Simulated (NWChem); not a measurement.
# trifluoromethane (CHF$_{3}$); SMILES FC(F)F

Computed with NWChem. Pople sets run with spherical d functions. Each level has its own optimisation; frequencies are unscaled.

```tsv
level	r C–F (Å)	r C–H (Å)	highest harmonic frequency (cm⁻¹)	lowest (cm⁻¹)	zero-point energy (kcal/mol)	dipole (D)
Hartree-Fock/STO-3G	1.371	1.119	3493	488	17.7	1.13
Hartree-Fock/3-21G	1.345	1.066	3424	523	17.5	2.12
Hartree-Fock/6-31G*	1.317	1.074	3410	550	17.6	1.70
B3LYP/6-31G*	1.342	1.093	3150	498	16.0	1.42
LDA (Slater exchange, VWN5)/def2-SVP	1.326	1.119	2992	[?]	15.7	1.35
PBE/def2-SVP	1.345	1.114	3017	494	15.4	1.37
BLYP/def2-SVP	1.352	1.113	3004	487	15.3	1.39
PBE0/def2-SVP	1.327	1.103	3140	520	16.2	1.50
```

Problem. What belongs in the gaps?

Solution. 
- LDA (Slater exchange, VWN5)/def2-SVP, lowest (cm⁻¹): 508
